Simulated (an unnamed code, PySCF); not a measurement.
Gas-phase reaction (SMILES): C1=CCSC1 + 6 [H][H] (H2) → 4 C (CH4) + S (H2S); energy of full hydrogenation.

Each molecule is optimised on its own at B3LYP-D3(BJ)/def2-TZVP (unnamed code), one conformer each, not searched for the lowest. Cores are frozen in the correlated levels unless marked. No spin-orbit coupling. No relativistic terms. CBS(X,Y): correlation extrapolated as X^-3; Hartree-Fock from the larger set. The bracket is a focal-point correction in the basis named. Thermal terms are rigid-rotor harmonic-oscillator values from B3LYP-D3(BJ) frequencies (unnamed code or PySCF) at 298.15 K and 1 atm. 1 Eh = 627.5095 kcal/mol.

```json
[
 {"species": "C1=CCSC1", "E, RI-MP2/CBS(aug-cc-pV(T+d)Z,aug-cc-pV(Q+d)Z)+[CCSD(T)-MP2]/aug-cc-pV(T+d)Z (unnamed code) (Eh)": "-553.57339", "E, wB97M-V/def2-TZVPD (unnamed code) (Eh)": "-554.17835", "H - E (Eh)": "0.09507", "G - E (Eh)": "0.06150"},
 {"species": "[H][H] (H2)", "E, RI-MP2/CBS(aug-cc-pV(T+d)Z,aug-cc-pV(Q+d)Z)+[CCSD(T)-MP2]/aug-cc-pV(T+d)Z (unnamed code) (Eh)": "-1.17524", "E, wB97M-V/def2-TZVPD (unnamed code) (Eh)": "-1.16077", "H - E (Eh)": "0.01336", "G - E (Eh)": "-0.00144"},
 {"species": "C (CH4)", "E, RI-MP2/CBS(aug-cc-pV(T+d)Z,aug-cc-pV(Q+d)Z)+[CCSD(T)-MP2]/aug-cc-pV(T+d)Z (unnamed code) (Eh)": "-40.46129", "E, wB97M-V/def2-TZVPD (unnamed code) (Eh)": "-40.49098", "H - E (Eh)": "0.04840", "G - E (Eh)": "0.02728"},
 {"species": "S (H2S)", "E, RI-MP2/CBS(aug-cc-pV(T+d)Z,aug-cc-pV(Q+d)Z)+[CCSD(T)-MP2]/aug-cc-pV(T+d)Z (unnamed code) (Eh)": "-398.97028", "E, wB97M-V/def2-TZVPD (unnamed code) (Eh)": "-399.37357", "H - E (Eh)": "0.01881", "G - E (Eh)": "-0.00454"}
]
```

**Question.** Work out ΔE and ΔH, ΔG, ΔS and the equilibrium constant at 298.15 K at the first level, then ΔH at the second.

**Answer.** 
1. ΔE = [4×(-40.46129) + (-398.97028)] - [(-553.57339) + 6×(-1.17524)] = -0.19061 Eh = -119.6 kcal/mol at RI-MP2/CBS(aug-cc-pV(T+d)Z,aug-cc-pV(Q+d)Z)+[CCSD(T)-MP2]/aug-cc-pV(T+d)Z.
2. The terms H - E add up to 0.03718 Eh, so ΔH = (-0.19061 + (0.03718))×627.5095 = -96.3 kcal/mol.
3. The terms G - E add up to 0.05172 Eh, so ΔG = -87.2 kcal/mol, and ΔS = (0.03718 - (0.05172))×627509.5/298.15 = -30.6 cal/(mol K).
4. log10 K = -ΔG/(RT ln 10) = 63.9, with RT ln 10 = 1.3642 kcal/mol.
5. With ΔH and ΔS taken as constant, ΔG changes sign near ΔH/ΔS = 3150 K, a rough figure that leaves out heat capacities.
6. At wB97M-V/def2-TZVPD the same steps give ΔE = -122.1 and ΔH = -98.7 kcal/mol, a shift of -2.4 from the first level.
7. Tabulated enthalpies of formation (C1=CCSC1 20.8 kcal/mol, CRC Handbook; [H][H] (H2) 0.0 kcal/mol, zero by definition; C (CH4) -17.8 kcal/mol, ATcT 1.112; S (H2S) -4.9 kcal/mol, G2/97 table) give ΔH = -96.9, so the errors are +0.6 and -1.8 kcal/mol; the tables hold anharmonic motion, scalar relativity, and any other conformers, which both levels lack, and core correlation, which the frozen-core level lacks. G2/97 and CRC values are older and not checked against later work.
